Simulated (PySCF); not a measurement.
# AlH3 (SMILES [AlH3]): NEVPT2(2,4)/def2-SVP

What is the vertical ionisation energy of AlH3 at NEVPT2(2,4)/def2-SVP? Input form: a Python script.

Program for the calculation: PySCF 2.14.0.

**1. Starting point**

The species is AlH3 (4 atoms), meant as a singlet with charge 0. As SMILES, `[AlH3]`. The coordinates come from a PBE0-D4/def2-TZVP relaxation.

Bond lengths: Al1–H2 1.586 Å, Al1–H3 1.586 Å, Al1–H4 1.586 Å. Angles: H2–Al1–H3 120.0°, H2–Al1–H4 120.0°, H3–Al1–H4 120.0°.

**2. The energy at NEVPT2(2,4)/def2-SVP**

geometry.xyz reads:

```xyz
4

Al     0.013700    -0.014800    -0.005100
H      0.633200     0.670900     1.283600
H     -1.340800    -0.832000     0.105100
H      0.749400     0.115700    -1.403900
```

calc.py reads:

```python
import numpy
from pyscf import gto, scf, mp, mcscf, mrpt

molecule = gto.M(
    atom='geometry.xyz',
    max_memory=1860,
    verbose=4,
    charge=0,
    basis='def2-svp',
)

hf = scf.RHF(molecule)
hf.conv_tol = 1e-10
hf.kernel()
if not hf.converged:
    hf = hf.newton().run(hf.mo_coeff, hf.mo_occ)

pt = mp.MP2(scf.addons.convert_to_uhf(hf)).run()
noons, natorbs = mcscf.addons.make_natural_orbitals(pt)
print('natural occupations', numpy.round(noons[:40], 4))
cas = mcscf.CASSCF(hf, 4, 2)
cas.fix_spin_(ss=0.0)
cas.natorb = True
cas.kernel(natorbs)
e_pt2 = mrpt.NEVPT(cas).kernel()
etot = cas.e_tot + e_pt2
print('E(%s) = %.9f' % ('NEVPT2', etot))
```

Launch:

```
OMP_NUM_THREADS=1 python calc.py
```

Log:

```text
PySCF version 2.14.0

[INPUT] num. atoms = 4
[INPUT] num. electrons = 16
[INPUT] charge = 0
[INPUT] spin (= nelec alpha-beta = 2S) = 0
[INPUT] symmetry False subgroup None
[INPUT] Mole.unit = angstrom
[INPUT] Symbol           X                Y                Z      unit          X                Y                Z       unit  Magmom
[INPUT]  1 Al     0.013700000000  -0.014800000000  -0.005100000000 AA    0.025889247907  -0.027967946644  -0.009637603235 Bohr   0.0
[INPUT]  2 H      0.633200000000   0.670900000000   1.283600000000 AA    1.196574582075   1.267817256971   2.425652453492 Bohr   0.0
[INPUT]  3 H     -1.340800000000  -0.832000000000   0.105100000000 AA   -2.533744787817  -1.572252135638   0.198610215692 Bohr   0.0
[INPUT]  4 H      0.749400000000   0.115700000000  -1.403900000000 AA    1.416160757749   0.218641312612  -2.652986506277 Bohr   0.0

nuclear repulsion = 13.5921908213783
number of shells = 17
number of NR pGTOs = 57
number of NR cGTOs = 33
basis = def2-svp
ecp = {}

[... 33 lines left out ...]
converged SCF energy = -243.555867122486
[... 36 lines left out ...]
sorting_mo_energy = False
[... 34 lines left out ...]
1-step CASSCF converged in  10 macro (177 JK  35 micro) steps
[... 2 lines left out ...]
Natural orbital (expansion on meta-Lowdin AOs) in CAS space
[... 8 lines left out ...]
<CAS-nat-orb|mo-hf>  9      11      -0.40894717
<CAS-nat-orb|mo-hf>  9      13       0.43697964
<CAS-nat-orb|mo-hf>  9      23      -0.45284974
<CAS-nat-orb|mo-hf>  10     15      -0.69254067
<CAS-nat-orb|mo-hf>  11     12      -0.60157131
<CAS-nat-orb|mo-hf>  11     21       0.41101725
<CAS-nat-orb|mo-hf>  11     25      -0.42173088
CASSCF energy = -243.579821147000
CASCI E = -243.579821147000  E(CI) = -1.50508071390126  S^2 = 0.0000000

******** <class 'pyscf.mrpt.nevpt2.NEVPT'> ********
NEVPT2 (1e+1e, 4o), ncore = 7, nvir = 22
root = 0
Natural occ [1.96881803 0.01887915 0.00756112 0.00474169]
Natural orbital (expansion on meta-Lowdin AOs) in CAS space
               #1        #2        #3        #4
0 Al 1s          0.00267  -0.00086   0.00009  -0.00000
0 Al 2s          0.01555  -0.00738   0.00263  -0.00000
0 Al 3s         -0.35376   0.50862  -0.00550   0.00019
[... 29 lines of this table left out ...]
3 H 2pz         -0.03616   0.02967   0.50565   0.29364
<CAS-nat-orb|mo-hf>  8      6       -0.50986316
<CAS-nat-orb|mo-hf>  8      8       -0.85996449
<CAS-nat-orb|mo-hf>  9      11      -0.40894717
<CAS-nat-orb|mo-hf>  9      13       0.43697964
<CAS-nat-orb|mo-hf>  9      23      -0.45284974
<CAS-nat-orb|mo-hf>  10     15      -0.69254067
<CAS-nat-orb|mo-hf>  11     12      -0.60157131
<CAS-nat-orb|mo-hf>  11     21       0.41101725
<CAS-nat-orb|mo-hf>  11     25      -0.42173088
Sr    (-1)',   E = -0.00000000605646
Si    (+1)',   E = -0.00054433217039
Sijrs (0)  ,   E = -0.04785714089079
Sijr  (+1) ,   E = -0.00392149102881
Srsi  (-1) ,   E = -0.00349887899196
Srs   (-2) ,   E = -0.00352421425311
Sij   (+2) ,   E = -0.00042888334761
Sir   (0)' ,   E = -0.00248626131910
Nevpt2 Energy = -0.062261208058226
E(NEVPT2) = -243.642082355
```

Wall time 1.8 s (1 thread of Arm Neoverse V1, shared host); peak memory 0.12 GiB.

**3. The doublet cation**

input.py reads:

```python
import numpy
from pyscf import gto, scf, mp, mcscf, mrpt

system = gto.M(
    atom='''
Al     0.025889    -0.027968    -0.009638
H      1.196575     1.267817     2.425652
H     -2.533745    -1.572252     0.198610
H      1.416161     0.218641    -2.652987
''',
    max_memory=1860,
    unit='bohr',
    spin=1,
    verbose=3,
    charge=1,
    basis='def2-svp',
)

mf = system.ROHF()
mf.conv_tol = 1e-10
mf.kernel()
if not mf.converged:
    mf = mf.newton().run(mf.mo_coeff, mf.mo_occ)

pt = mp.MP2(scf.addons.convert_to_uhf(mf)).run()
noons, natorbs = mcscf.addons.make_natural_orbitals(pt)
print('natural occupations', numpy.round(noons[:40], 4))
cas = mcscf.CASSCF(mf, 4, 1)
cas.fix_spin_(ss=0.75)
cas.natorb = True
cas.kernel(natorbs)
e_pt2 = mrpt.NEVPT(cas).kernel()
etot = cas.e_tot + e_pt2
print(f'total energy: {etot:.8f} hartree')
```

Launch:

```
OMP_NUM_THREADS=1 python input.py
```

Log:

```text
converged SCF energy = -243.158201915653
E(UMP2) = -243.222455138671  E_corr = -0.0642532230181712
E(SCS-UMP2) = -243.230817400135  E_corr = -0.0726154844821761
natural occupations [2.0000e+00 1.9998e+00 1.9995e+00 1.9994e+00 1.9994e+00 1.9766e+00
 1.9726e+00 1.0003e+00 1.3200e-02 9.5000e-03 5.2000e-03 4.9000e-03
 4.2000e-03 3.4000e-03 3.1000e-03 2.0000e-03 1.3000e-03 1.1000e-03
 8.0000e-04 7.0000e-04 5.0000e-04 4.0000e-04 4.0000e-04 4.0000e-04
 3.0000e-04 3.0000e-04 1.0000e-04 1.0000e-04 1.0000e-04 1.0000e-04
 1.0000e-04 1.0000e-04 0.0000e+00]

WARN: Active orbitals [1 2 3] (occs = [ 4.45836090e-21 -1.01757020e-31 -2.96645816e-31]) are canonicalized with external orbitals

CASSCF energy = -243.158201915555
CASCI E = -243.158201915555  E(CI) = -0.911126326725594  S^2 = 0.7500000

WARN: Active orbitals [1 2 3] (occs = [2.32639168e-37 2.39295372e-60 3.59132494e-61]) are canonicalized with external orbitals

Sr    (-1)',   E = 0.00000000007489
Si    (+1)',   E = -0.00219967038348
Sijrs (0)  ,   E = -0.03768259118605
Sijr  (+1) ,   E = -0.01275525698102
Srsi  (-1) ,   E = -0.00441427253648
Srs   (-2) ,   E = -0.00000000000000
Sij   (+2) ,   E = -0.00488521394922
Sir   (0)' ,   E = -0.00387089777699
Nevpt2 Energy = -0.065807902738359
total energy: -243.22400982 hartree
```

Run time: 1 s. Hardware: 1 thread of Arm Neoverse V1, shared host; peak memory 0.12 GiB.

**4. Outcome**

Level: NEVPT2(2,4)/def2-SVP.

| quantity | value |
| --- | --- |
| singlet AlH3: total energy | -243.64208 Eh |
| singlet AlH3: dipole moment (Hartree–Fock density) | 0.00 D |
| singlet AlH3: HOMO energy (Hartree–Fock orbitals) | -11.75 eV |
| singlet AlH3: LUMO energy (Hartree–Fock orbitals) | 1.00 eV |
| singlet AlH3: HOMO–LUMO gap (Hartree–Fock orbitals) | 12.75 eV |
| doublet cation: total energy | -243.22401 Eh |
| vertical ionisation energy (to the doublet cation) | 11.376 eV |

What this shows: Removing an electron at fixed nuclei costs 11.38 eV (1098 kJ/mol).
